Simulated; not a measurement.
Species: C3H3, charge 0, doublet. C3H3 (SMILES CC#[C], doublet).
B3LYP-D3(BJ)/def2-TZVP minimum from the program:
```xyz
6

C      0.1102     0.0659     0.3263
C     -0.1374    -0.0523     1.5446
C      0.0300    -0.0005    -1.1193
H      0.0061     0.9982    -1.5605
H      0.8683    -0.5625    -1.5367
H     -0.8913    -0.5141    -1.4127
```
Charge 0, spin multiplicity 2.

Property: atomisation energy (electronic, to ground-state atoms), in kJ/mol. UHF or UKS for unpaired electrons; spin-orbit terms are left out. CBS(X,Y): correlation extrapolated as X^-3, Hartree-Fock from the larger set. A bracket is a step between two methods taken in the basis named. The functionals are non-relativistic, so their differences from the composite hold any scalar relativity. 'core' is core correlation in cc-pwCVTZ, 'X2C' scalar relativity in cc-pVTZ-DK, both at CCSD(T). For partners of very few electrons the exact lower level stands in for a higher one. The UHF reference of C3H3 ([C]#CC, doublet) is spin-contaminated (<S^2> up to 0.09 over the pure value in the sets run). The determinant of C3H3 ([C]#CC, doublet) is a saddle point of the SCF energy; a lower one exists. The coupled-cluster values start from such a reference, so the composite is a level with its own limits here, not an exact value.

CCSD(T)/CBS(cc-pVTZ,cc-pVQZ) + [CCSDT(Q) - CCSD(T)]/cc-pVDZ + core + X2C gives 2366.6 kJ/mol.

Question: What does PBE/def2-TZVPD give here, and how do the other levels compare?

Answer: PBE gives 2445.3 kJ/mol, 78.7 kJ/mol above it. Differences of the others: r2SCAN/def2-TZVPD 10.1; B3LYP/def2-TZVPD -11.4; CCSD(T)/CBS(cc-pVTZ,cc-pVQZ) + core + X2C -4.5 kJ/mol.
